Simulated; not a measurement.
**A barrier at the coupled-cluster level**

Start structure (CHCl2F, singlet), relaxed at PBE0-D4/def2-TZVP:

```
atom    x (Å)    y (Å)    z (Å)
  C1   0.3013  -0.4368  -0.0176
 Cl2   1.8248  -0.4985  -0.7307
 Cl3  -0.1470  -1.9181   0.6444
  H4  -0.7197   1.0355   0.0362
  F5  -1.2593   1.8178   0.0676
```

The step: CCl₂ + HF → CHCl₂F ([F][CH]([Cl])[Cl]); bonds formed: C1–H4, C1–F5; bonds broken: H4–F5. Computed with an electronic-structure code (basis: def2-TZVPP and def2-QZVPP); correlated methods freeze the cores. Extrapolation: Hartree–Fock as exp(−7.88 √X), correlation as X^−2.97. Energies below are by CCSD(T) at an estimated basis limit (MP2 extrapolated from triple and quadruple zeta, plus CCSD(T) − MP2 in triple zeta).

Q: What are the electronic barrier and the energy of the step, from the start structure to the end structure? (An estimate is asked for; the value comes from the calculation.)

A: The calculation gives: Barrier 0.835 eV; step energy -2.299 eV (downhill); reverse barrier, their difference, 3.134 eV. Barrier and step energy count from the start structure, the reverse barrier from the end structure.

The saddle point: One imaginary mode of 1109i cm⁻¹.
```
 pair  start (Å)  saddle (Å)  end (Å)
C1–H4       1.79        1.20     1.09
C1–F5       2.74        2.07     1.34
H4–F5       0.95        1.24     1.99
```

Zero-point energy (harmonic, PBE0-D4): ZPE is 0.461 eV at the start and 0.406 eV at the saddle, so the barrier goes from 0.835 to 0.781 eV.

No T1 diagnostic of these runs exceeds 0.027. The T1 diagnostic is large here, which may signal multireference character or strong orbital relaxation, so CCSD(T) is less sure. The restricted Hartree–Fock reference is unstable towards an unrestricted one at one or more of these structures.

Labels in which every atom is bracketed show which atoms are joined, not bond orders.

For scale, one of the runs: CCSD(T)/def2-TZVPP, 160 basis functions, launched by `dft run in.yaml --threads 2 --pin off --events-out ev --progress --plain --max-ram 4352MiB`. Time: 35 s of wall clock on 2 CPU threads of an Arm Neoverse V1; the host was shared. Peak host memory: 1.2 GiB.
